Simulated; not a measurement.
Geometry (Å), basis STO-3G:
```xyz
8

S      0.00108     0.01824     1.13620
C      0.00261     1.29542    -0.04692
C     -0.00254    -1.20241    -0.07754
C      0.00033     0.73062    -1.26664
C     -0.00262    -0.67652    -1.34119
H      0.00501     2.32821     0.25581
H     -0.00441    -2.24243     0.20719
H     -0.00466    -1.26022    -2.24852
```

Output of a run of the program:

```
WARN dft: RAYON_NUM_THREADS=4 ignored (pool sized by the plan → 4); use --threads N
Functional definition: PBE0
integrals: 0.01 GiB planned
419 factors; integrals over basis functions are off by at most 5.3e-5 eV
mean field: 0.16 GiB planned
mean field evaluation 1: about -14848.9269 eV, gradient 1.1e1 eV
mean field evaluation 2: about -14848.2984 eV, gradient 1.6e1 eV
mean field evaluation 4: about -14850.1103 eV, gradient 1.4e0 eV
mean field evaluation 8: about -14850.0723 eV, gradient 1.5e-1 eV
mean field evaluation 16: about -14850.0730 eV, gradient 4.6e-4 eV
mean field -14850.07299995 eV, -545.7301170073 hartree, gradient 3.7e-5 eV, S^2 0.764006; 0 other end points of the search recorded, 0 dependent functions left out
reference -14850.07301446 eV, -545.7301175404 hartree; 22, 21 occupied and 10, 11 virtual orbitals, 419 factors
Total energy: -14850.07301446 eV, -545.7301175404 hartree
```

Problem. Write an input that produces this run.

Solution. This is not unique; one that fits is 
Input:
```yaml
crystal:
  periodic: [false, false, false]
  atoms:
    - {symbol: S, position_ang: [0.00108380, 0.01823548, 1.13620484]}
    - {symbol: C, position_ang: [0.00261406, 1.29542196, -0.04692498]}
    - {symbol: C, position_ang: [-0.00253788, -1.20240713, -0.07753578]}
    - {symbol: C, position_ang: [0.00033218, 0.73061502, -1.26663996]}
    - {symbol: C, position_ang: [-0.00262290, -0.67651780, -1.34119242]}
    - {symbol: H, position_ang: [0.00501141, 2.32821230, 0.25581372]}
    - {symbol: H, position_ang: [-0.00440903, -2.24242826, 0.20719009]}
    - {symbol: H, position_ang: [-0.00465585, -1.26022405, -2.24852233]}
basis:
  gaussian:
    orbitals: STO-3G
hamiltonian:
  xc: {name: PBE0}
magnetization: {spin_polarized: true, initial_magnetization: 1}
```
